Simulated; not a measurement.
**quartet OF at 3 levels**

We compute a comparison of 3 runs (RPA@PBE/STO-3G, UBCCD(T)/STO-3G, UCCSDT/STO-3G) of quartet OF. 

The results are computed with an electronic-structure code.

48 further runs of the same task are left out: 7 that didn't finish, 41 set aside as unsound or not needed.

## (1) The structure to begin with

The species is OF (2 atoms), meant as a quartet with charge 0. As SMILES of the parent species, `[O]F`. Geometry: relaxed at PBE0-D4/def2-TZVP. That shape belongs to the parent species and isn't relaxed for this state.

Bond lengths: O1–F2 1.330 Å.

## (2) The energy at RPA@PBE/STO-3G (run 1)

File molecule.yaml:

```yaml
crystal:
  periodic: [false, false, false]
  atoms:
    - {symbol: O, position_ang: [0.000000, 0.000000, -0.015950]}
    - {symbol: F, position_ang: [-0.000000, -0.000000, 1.314400]}
basis:
  gaussian:
    orbitals: STO-3G
magnetization:
  spin_polarized: true
  initial_magnetization: 3
hamiltonian:
  xc: {name: PBE}
correlation:
  method: rpa
  frozen_orbitals: {F: 1, O: 1}
accuracy: high
```

Run with:

```
$ dft run molecule.yaml --threads 1 --pin off --max-ram 3480MiB --events-out events.jsonl --progress --plain --runs-dir runs
```

Standard output:

```text
Warning: RAYON_NUM_THREADS=1 ignored (pool sized by the plan → 1); use --threads N
Functional definition: PBE
  name "PBE"
  parameter kappa = 0.804
  parameter beta = 0.06672455060314922
  exchange = pbe_x(kappa = kappa, mu = beta*pi^2/3)
  correlation = pbe_c(beta = beta)
149 factors; integrals over basis functions are off by at most 3.2e-8 eV
mean field evaluation 1: about -4680.6473 eV, gradient 1.9e1 eV
mean field evaluation 2: about -4680.6383 eV, gradient 1.9e1 eV
mean field evaluation 4: about -4680.9726 eV, gradient 1.8e1 eV
mean field evaluation 8: about -4683.0454 eV, gradient 3.7e-3 eV
mean field evaluation 16: about -4683.0451 eV, gradient 1.0e-7 eV
mean field -4683.04512726 eV, -172.0987341449 hartree, gradient 1.0e-7 eV, S^2 3.750000; 0 other end points of the search recorded, 0 dependent functions left out
2 core orbitals not correlated: weight in the atoms' cores, before any rotation towards them, 1.000 or more for the frozen orbitals, at most 0.000 for the correlated occupied ones
reference -4668.84803935 eV, -171.5770007874 hartree; 8, 5 occupied and 0, 3 virtual orbitals, 149 factors
Total energy: -4672.88326531 eV, -171.7252926061 hartree
```

It took 0.32 s on 1 thread of Intel Xeon 6975P-C (Granite Rapids), shared host.

## (3) The energy at UBCCD(T)/STO-3G (run 2)

molecule.yaml, as its differences from that of step 2:

```diff
@@ -8,2 +8,3 @@
     orbitals: STO-3G
+total_charge: 0
 magnetization:
@@ -11,7 +12,7 @@
   initial_magnetization: 3
-hamiltonian:
-  xc: {name: PBE}
 correlation:
-  method: rpa
+  method: bccd_t
   frozen_orbitals: {F: 1, O: 1}
 accuracy: high
+scf:
+  omitted_lower_state_checks: [cluster_reference, increment]
```

Run with:

```
$ dft run molecule.yaml --threads 1 --pin off --max-ram 3480MiB --events-out events.jsonl --progress --plain --runs-dir runs
```

Standard output:

```text
Warning: RAYON_NUM_THREADS=1 ignored (pool sized by the plan → 1); use --threads N
Functional definition: HF
  name "HF"
  exchange = exact_x
  correlation = 0
these checks for a lower state are left out or cut short: cluster_reference, increment
149 factors; integrals over basis functions are off by at most 3.2e-8 eV
mean field evaluation 1: about -4668.6140 eV, gradient 5.7e0 eV
mean field evaluation 2: about -4668.9230 eV, gradient 5.6e0 eV
mean field evaluation 4: about -4669.4517 eV, gradient 2.4e0 eV
mean field evaluation 8: about -4669.6850 eV, gradient 4.8e-4 eV
mean field -4669.68501451 eV, -171.6077590570 hartree, gradient 1.6e-8 eV, S^2 3.750000; 0 other end points of the search recorded, 0 dependent functions left out
2 core orbitals not correlated: weight in the atoms' cores, before any rotation towards them, 1.000 or more for the frozen orbitals, at most 0.000 for the correlated occupied ones
reference -4669.68501451 eV, -171.6077590570 hartree; 8, 5 occupied and 0, 3 virtual orbitals, 149 factors
second order -0.66018128 eV of doubles, -0.00000000 eV of singles
cycle   1  -0.89270569 eV  change   -2.3e-1 eV  update   7.9e-2
cycle   2  -1.16848235 eV  change   -2.8e-1 eV  update   5.0e-2
cycle   3  -1.28904029 eV  change   -1.2e-1 eV  update   3.4e-2
cycle   4  -1.19570468 eV  change    9.3e-2 eV  update   1.7e-2
cycle   5  -1.31593256 eV  change   -1.2e-1 eV  update   1.0e-2
cycle   6  -1.25381734 eV  change    6.2e-2 eV  update   1.0e-2
cycle   7  -1.23885374 eV  change    1.5e-2 eV  update   1.4e-3
cycle   8  -1.24925804 eV  change   -1.0e-2 eV  update   1.7e-3
cycle   9  -1.24833188 eV  change    9.3e-4 eV  update   2.0e-4
cycle  10  -1.24818756 eV  change    1.4e-4 eV  update   2.7e-5
cycle  11  -1.24819518 eV  change   -7.6e-6 eV  update   2.5e-6
cycle  12  -1.24819614 eV  change   -9.6e-7 eV  update   1.8e-7
cycle  13  -1.24819626 eV  change   -1.2e-7 eV  update   2.1e-8
cycle  14  -1.24819587 eV  change    3.8e-7 eV  update   4.9e-8
cycle  15  -1.24819593 eV  change   -5.1e-8 eV  update   2.7e-8
cycle  16  -1.24819589 eV  change    3.9e-8 eV  update   5.5e-8
cycle  17  -1.24819585 eV  change    4.0e-8 eV  update   4.9e-8
cycle  18  -1.24819584 eV  change    4.9e-9 eV  update   1.9e-9
cycle  19  -1.24819584 eV  change   -2.8e-9 eV  update  8.3e-10
cycle  20  -1.24819584 eV  change    1.0e-9 eV  update  5.0e-10
perturbative correction -0.12326069 eV, -0.0045297469 hartree
Total energy: -4671.05647104 eV, -171.6581591550 hartree
Checks for a lower state left out: cluster_reference, increment
```

It took 0.1 s on 1 thread of Intel Xeon 6975P-C (Granite Rapids), shared host.

## (4) A single-point energy at UCCSDT/STO-3G (run 3)

File job.yaml:

```yaml
crystal:
  periodic: [false, false, false]
  atoms:
    - {symbol: O, position_ang: [0.000000, 0.000000, -0.015950]}
    - {symbol: F, position_ang: [-0.000000, -0.000000, 1.314400]}
basis:
  gaussian: {orbitals: STO-3G}
correlation: {method: ccsdt, frozen_orbitals: {F: 1, O: 1}}
accuracy: high
scf: {omitted_lower_state_checks: [cluster_reference, increment]}
magnetization: {spin_polarized: true, initial_magnetization: 3}
```

Run with:

```
$ dft run job.yaml --threads 1 --pin off --max-ram 3480MiB --events-out events.jsonl --progress --plain --runs-dir runs
```

Standard output:

```text
Warning: RAYON_NUM_THREADS=1 ignored (pool sized by the plan → 1); use --threads N
[... 4 set-up lines as earlier in the session ...]
these checks for a lower state are left out or cut short: cluster_reference, increment
149 factors; integrals over basis functions are off by at most 3.2e-8 eV
mean field evaluation 1: about -4668.6140 eV, gradient 5.7e0 eV
mean field evaluation 2: about -4668.9230 eV, gradient 5.6e0 eV
mean field evaluation 4: about -4669.4517 eV, gradient 2.4e0 eV
mean field evaluation 8: about -4669.6850 eV, gradient 4.8e-4 eV
mean field -4669.68501451 eV, -171.6077590570 hartree, gradient 1.6e-8 eV, S^2 3.750000; 0 other end points of the search recorded, 0 dependent functions left out
2 core orbitals not correlated: weight in the atoms' cores, before any rotation towards them, 1.000 or more for the frozen orbitals, at most 0.000 for the correlated occupied ones
reference -4669.68501451 eV, -171.6077590570 hartree; 8, 5 occupied and 0, 3 virtual orbitals, 149 factors
second order -0.66018128 eV of doubles, -0.00000000 eV of singles
cycle   1  -0.83979498 eV  change   -1.8e-1 eV  update   8.4e-2
cycle   2  -1.13371950 eV  change   -2.9e-1 eV  update   5.5e-2
cycle   3  -1.45680706 eV  change   -3.2e-1 eV  update   4.0e-2
cycle   4  -1.43898948 eV  change    1.8e-2 eV  update   1.5e-2
cycle   5  -1.54072767 eV  change   -1.0e-1 eV  update   5.8e-3
cycle   6  -1.50781420 eV  change    3.3e-2 eV  update   3.5e-3
cycle   7  -1.49587190 eV  change    1.2e-2 eV  update   6.6e-4
cycle   8  -1.50157737 eV  change   -5.7e-3 eV  update   4.6e-4
cycle   9  -1.50150123 eV  change    7.6e-5 eV  update   2.2e-5
cycle  10  -1.50140928 eV  change    9.2e-5 eV  update   9.5e-6
cycle  11  -1.50139375 eV  change    1.6e-5 eV  update   1.5e-6
cycle  12  -1.50139326 eV  change    4.9e-7 eV  update   1.2e-7
cycle  13  -1.50139324 eV  change    2.7e-8 eV  update   3.8e-8
cycle  14  -1.50139315 eV  change    8.9e-8 eV  update   4.7e-8
cycle  15  -1.50139291 eV  change    2.4e-7 eV  update   2.2e-8
cycle  16  -1.50139288 eV  change    2.7e-8 eV  update   1.1e-8
cycle  17  -1.50139292 eV  change   -4.5e-8 eV  update   9.0e-9
cycle  18  -1.50139297 eV  change   -4.3e-8 eV  update   3.7e-9
cycle  19  -1.50139295 eV  change    1.6e-8 eV  update   2.6e-9
cycle  20  -1.50139295 eV  change  -3.1e-10 eV  update  7.6e-10
Total energy: -4671.18640746 eV, -171.6629342302 hartree
Checks for a lower state left out: cluster_reference, increment
```

It took 0.26 s on 1 thread of Intel Xeon 6975P-C (Granite Rapids), shared host.

## (5) The series

```csv
run,level,energy (Eh),correlation energy (mEh),⟨S²⟩,wall time
1,RPA@PBE/STO-3G,-171.725293,-148.3,3.750,0.32 s
2,UBCCD(T)/STO-3G,-171.658159,-50.4,3.750,0.1 s
3,UCCSDT/STO-3G,-171.662934,-55.2,3.750,0.26 s
```

## (6) Outcome

| quantity | value |
| --- | --- |
| run 3: total energy | -171.66293 Eh |
| run 3: correlation energy (2 core orbitals frozen) | -55.2 mEh |
| run 3: ⟨S²⟩ of the reference determinant | 3.750 |
| run 3: T1 diagnostic | 0.049 |

In words: In runs 1, 2, 3 the basis is minimal, so the values are rough. All runs together took 0.68 s, the longest 0.32 s.
